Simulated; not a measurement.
Reading a saddle point

A first-order saddle point of AlNH3Cl, closed shell, PBE0-D4/def2-TZVP, with one imaginary mode of 1412i cm⁻¹:

```csv
atom,x (Å),y (Å),z (Å)
Al1,-0.7231,-0.7702,-0.5930
N2,0.5188,0.1459,0.4764
H3,0.9355,-0.4799,-0.8264
Cl4,-2.4720,0.4087,-0.8628
H5,1.1456,-0.4260,1.0345
H6,0.5953,1.1215,0.7714
```

Basis: def2-TZVPP and def2-QZVPP; cores frozen in the correlated methods. Extrapolation: Hartree–Fock as exp(−7.88 √X), correlation as X^−2.97.

Q: Which contacts change along the imaginary mode, and what lies on either side? (A judgement: the text doesn't fix the answer.)

A: Computed: The step is AlNH₃Cl ([NH2][AlH][Cl]) → AlCl + NH₃ (still joined by a long Al–N bond), with the molecules in contact on both sides. Shortening one way: N2–H3; lengthening the same way: Al1–N2, Al1–H3.
```csv
pair,one side (Å),saddle (Å),other side (Å)
N2–H3,2.91,1.50,1.02
Al1–N2,1.76,1.88,2.26
Al1–H3,1.57,1.70,2.81
```

Q: Which side is lower, and how far does the saddle lie above each? (An estimate is asked for; the value comes from the calculation.)

A: The calculation gives: The side with Al1–N2, Al1–H3 short is lower by 103.1 kJ/mol; the saddle lies 286.5 kJ/mol above it and 183.4 kJ/mol above the other (CCSD(T) at an estimated basis limit (MP2 extrapolated from triple and quadruple zeta, plus CCSD(T) − MP2 in triple zeta); electronic energies).

T1 diagnostic: at most 0.016. The restricted Hartree–Fock reference is unstable towards an unrestricted one at one or more of these structures. A large double-excitation amplitude points to some diradical character; no triplet was computed. The end structure is not quite a true minimum (one mode of 56i cm⁻¹).

Labels in which every atom is bracketed show which atoms are joined, not bond orders.

For scale, one of the runs: CCSD(T)/def2-TZVPP, 157 basis functions, launched by `dft run in.yaml --threads 2 --pin off --events-out ev --progress --plain --max-ram 4352MiB`. Time: 13 s of wall clock on 2 CPU threads of an Arm Neoverse V2; the host was shared. Peak host memory: 1 GiB.
